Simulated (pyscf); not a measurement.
Substitution at C: F⁻ (SMILES [F-]) + H₃C–I (SMILES CI) -> H₃C–F (SMILES CF) + I⁻ (SMILES [I-])

Gas phase, singlet surface, charge -1. Bonds broken: C2–I3. Bonds formed: F1–C2. PySCF, gas phase, ωB97X-D3(BJ)/def2-SVPD geometries. Correlated levels are frozen-core, on RHF or UHF. ΔMP2 is the change of the MP2 total energy from the triple- to the quadruple-zeta basis.

Transition state (Å):

```xyz
6

F      0.0051     1.1723     1.4129
C     -1.0279    -0.0831    -0.0452
I     -2.1471    -1.4437    -1.6248
H     -1.8479     0.5444     0.2838
H     -0.6804    -0.8395     0.6486
H     -0.2823     0.3781    -0.6821
```

One imaginary mode, 318i cm⁻¹; descent along it reached the two sides named, in the forms told below.

```csv
bond,change,reactant side (Å),saddle,product side
C2–I3,breaks,2.222,2.366,3.6
F1–C2,forms,2.445,2.184,1.411
```

Electronic energies relative to the separated reactants (kcal/mol):

```
level                               barrier  reaction energy  reverse barrier
----------------------------------  -------  ---------------  ---------------
ωB97X-D3(BJ)/def2-TZVPD               -14.6            -44.3             29.7
PBE/def2-TZVPD                        -21.4            -43.0             21.6
r²SCAN/def2-TZVPD                     -23.0            -48.4             25.4
B3LYP-D3(BJ)/def2-TZVPD               -19.3            -45.2             26.0
PBE0-D3(BJ)/def2-TZVPD                -19.0            -47.7             28.8
M06-2X/def2-TZVPD                     -18.3            -52.2             33.9
ωB97M-D3(BJ)/def2-TZVPD               -15.9            -47.1             31.2
HF/def2-TZVPD                         -15.1            -63.5             48.4
MP2/def2-QZVPPD                       -14.6            -42.9             28.3
CCSD/def2-TZVPPD                      -14.5            -47.3             32.8
CCSD(T)/def2-TZVPPD                   -15.9            -44.6             28.7
CCSD(T)/def2-TZVPPD + ΔMP2(QZVPPD)    -16.4            -45.4             29.0
```

With CCSD(T)/def2-TZVPPD + ΔMP2(QZVPPD) energies and thermal terms (ideal gas, 1 atm, RRHO with modes under 100 cm⁻¹ raised to 100, one conformer, R ln 2 for rigid chiral ones), in kcal/mol:

| T (K) | ΔH‡ | ΔG‡ | ΔH | ΔG |
|---|---|---|---|---|
| 298 | -16.8 | -9.4 | -43.9 | -43.4 |
| 600 | -16.9 | -2.0 | -44.4 | -42.7 |
| 900 | -17.1 | 5.6 | -44.7 | -41.8 |
| 1200 | -17.4 | 13.2 | -44.9 | -40.8 |

On the reactant side the descent ends in a bound adduct, 15.3 kcal/mol under the separated species and 0.7 kcal/mol under the saddle at ωB97X-D3(BJ)/def2-TZVPD. On the product side the descent ends in a complex, 7.3 kcal/mol under the separated species and 36.9 kcal/mol under the saddle at ωB97X-D3(BJ)/def2-TZVPD. At every level this geometry lies under the separated reactants, which fits a path through their complex (located at ωB97X-D3(BJ) alone). The other levels' values are single points on the ωB97X-D3(BJ) saddle; their own saddles and complexes were not sought. This is the saddle that the search found; another between the same sides may lie lower. The angle at the attacked C is 180°. The CCSD(T) − MP2 part came from the unnamed code, without density fitting, on the same reference. The frozen core leaves the outer d or s,p core shells of the metals and heavy elements correlated in the MP2 and CC values, and def2-TZVPP describes them poorly, which can shift differences by a few kcal/mol. Elements past Kr carry the def2 core potentials, without spin-orbit coupling.
